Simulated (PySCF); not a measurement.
# SiH4O2 (SMILES O[SiH2]O) at 6 levels

Wanted: a comparison of 6 runs (BLYP/def2-SVPD, M06-2X/def2-SVPD, M06-L/def2-SVPD, SVWN5/def2-SVPD, r2SCAN/def2-SVPD, revPBE/def2-SVPD) of SiH4O2. The job is set up through a Python script.

The results are computed with PySCF 2.14.0.

2 further runs of the same task are left out: 2 set aside as unsound or not needed.

### 1 The system as given

The species is SiH4O2 (7 atoms), meant as a singlet with charge 0. SMILES: `O[SiH2]O`. The O1–Si2 distance was set to 3.612 Å, away from the relaxed value. At this shape a bond of the SMILES string is far longer than usual.

Bond lengths: Si2–O3 1.642 Å, O1–H4 0.958 Å, Si2–H5 1.481 Å, Si2–H6 1.481 Å, O3–H7 0.958 Å. Angles: Si2–O3–H7 117.7°, O3–Si2–H5 103.9°, O3–Si2–H6 111.5°, H5–Si2–H6 112.9°.

### 2 A single-point energy at BLYP/def2-SVPD (run 1)

Input file calc.py:

```python
from pyscf import gto, dft

mol = gto.Mole()
mol.atom = '''
O     -5.875242    -1.971275    -1.653002
Si     0.097151     0.797861     0.149742
O      2.407568    -1.263414     0.346122
H     -6.010376    -2.673724    -3.316736
H      0.995262     2.632464    -1.763795
H     -0.433314     1.982058     2.629705
H      2.303595    -2.524844     1.641341
'''
mol.unit = 'bohr'
mol.max_memory = 1860
mol.verbose = 4
mol.basis = 'def2-svpd'
mol.spin = 0
mol.build()

mf = dft.RKS(mol)
mf.xc = 'blyp'
mf.conv_tol = 1e-10
mf.grids.level = 5
mf.kernel()
if not mf.converged:
    mf = mf.newton().run(mf.mo_coeff, mf.mo_occ)

e_tot = mf.e_tot
print('Final energy', e_tot)
```

Command:

```sh
$ OMP_NUM_THREADS=1 python calc.py
```

What it wrote:

```text
PySCF version 2.14.0

[... 72 lines left out ...]
WARN: HOMO -0.176624025749205 == LUMO -0.176037792601974
[... 40 lines left out ...]
converged SCF energy = -442.022238142558
Final energy -442.02223814255836
```

It took 38 s on 1 thread of Arm Neoverse V2, shared host; peak memory 0.51 GiB.

### 3 A single-point energy at M06-2X/def2-SVPD (run 2)

Input file start.xyz:

```xyz
7

O     -3.109044    -1.043154    -0.874731
Si     0.051410     0.422210     0.079240
O      1.274030    -0.668570     0.183160
H     -3.180554    -1.414874    -1.755141
H      0.526670     1.393040    -0.933360
H     -0.229300     1.048860     1.391580
H      1.219010    -1.336090     0.868560
```

Input file input.py:

```python
from pyscf import gto, dft

molecule = gto.M(
    atom='start.xyz',
    spin=0,
    max_memory=1860,
    verbose=3,
    basis='def2-svpd',
)

myscf = dft.RKS(molecule, xc='m06-2x')
myscf.conv_tol = 1e-10
myscf.grids.level = 5
myscf.kernel()
if not myscf.converged:
    myscf = myscf.newton().run(myscf.mo_coeff, myscf.mo_occ)

e_tot = myscf.e_tot
print('Final energy', e_tot)
```

Command:

```sh
$ OMP_NUM_THREADS=1 python input.py
```

What it wrote:

```text
converged SCF energy = -441.920924422121
Final energy -441.92092442212083
```

Run time: 59 s. Hardware: 1 thread of Arm Neoverse V2, shared host; peak memory 0.57 GiB.

Runs 3 to 4 aren't shown in full; the table further down has their settings and results.

### 4 A single-point energy at r2SCAN/def2-SVPD (run 5)

Input file job.py:

```python
from pyscf import gto, dft

mol = gto.M(
    atom='''
O     -3.109044    -1.043154    -0.874731
Si     0.051410     0.422210     0.079240
O      1.274030    -0.668570     0.183160
H     -3.180554    -1.414874    -1.755141
H      0.526670     1.393040    -0.933360
H     -0.229300     1.048860     1.391580
H      1.219010    -1.336090     0.868560
''',
    max_memory=1860,
    basis='def2-svpd',
    verbose=3,
)

calc0 = dft.RKS(mol)
calc0.xc = 'r2scan'
calc0.conv_tol = 1e-10
calc0.grids.level = 5
calc0.kernel()
if not calc0.converged:
    calc0 = calc0.newton().run(calc0.mo_coeff, calc0.mo_occ)

etot = calc0.e_tot
print('Final energy', etot)
```

Command:

```sh
$ OMP_NUM_THREADS=1 python job.py
```

What it wrote:

```text
SCF not converged.
SCF energy = -441.926282063417
converged SCF energy = -441.926282066068
Final energy -441.92628206606776
```

Wall time 85 s (1 thread of Arm Neoverse V2, shared host); peak memory 0.74 GiB.

### 5 A single-point energy at revPBE/def2-SVPD (run 6)

Input file calc.py:

```python
from pyscf import gto, dft

molecule = gto.Mole()
molecule.atom = '''
O   -3.109044  -1.043154  -0.874731
Si   0.051410   0.422210   0.079240
O    1.274030  -0.668570   0.183160
H   -3.180554  -1.414874  -1.755141
H    0.526670   1.393040  -0.933360
H   -0.229300   1.048860   1.391580
H    1.219010  -1.336090   0.868560
'''
molecule.max_memory = 1860
molecule.verbose = 4
molecule.basis = 'def2-svpd'
molecule.build()

ks = dft.RKS(molecule)
ks.xc = 'revpbe'
ks.conv_tol = 1e-10
ks.grids.level = 5
ks.kernel()
if not ks.converged:
    ks = ks.newton().run(ks.mo_coeff, ks.mo_occ)

e_final = ks.e_tot
print('Final energy', e_final)
```

Command:

```sh
$ OMP_NUM_THREADS=1 python calc.py
```

What it wrote:

```text
PySCF version 2.14.0

[... 98 lines left out ...]
SCF not converged.
SCF energy = -441.940198854461
[... 55 lines left out ...]
converged SCF energy = -441.94019885586
Final energy -441.94019885586
```

It took 69 s on 1 thread of Arm Neoverse V2, shared host; peak memory 0.61 GiB.

### 6 The series

```csv
run,level,energy (Eh),dipole moment (D),HOMO energy (eV),LUMO energy (eV),wall time
1,BLYP/def2-SVPD,-442.022238,5.41,-4.96,-4.85,38 s
2,M06-2X/def2-SVPD,-441.920924,6.64,-7.27,-3.71,59 s
3,M06-L/def2-SVPD,-442.008483,5.30,-5.22,-4.78,69 s
4,SVWN5/def2-SVPD,-439.776791,5.54,-5.11,-5.09,30 s
5,r2SCAN/def2-SVPD,-441.926282,5.57,-5.30,-4.93,85 s
6,revPBE/def2-SVPD,-441.940199,5.39,-4.96,-4.88,69 s
```

### 7 What came out

| quantity | value |
| --- | --- |
| run 6: total energy | -441.94020 Eh |
| run 6: dipole moment | 5.39 D |
| run 6: HOMO energy | -4.96 eV |
| run 6: LUMO energy | -4.88 eV |
| run 6: HOMO–LUMO gap | 0.08 eV |

In words: The dipole moment (its size) runs from 5.30 D (M06-L/def2-SVPD) to 6.64 D (M06-2X/def2-SVPD). The HOMO–LUMO gap runs from 0.02 eV (SVWN5/def2-SVPD) to 3.56 eV (M06-2X/def2-SVPD). Totals of different functionals can't be ranked against each other. In runs 1, 2, 3, 4, 5, 6 a closed-shell determinant meets a far-stretched bond, which it describes badly. All runs together took 5.8 min, the longest 85 s.
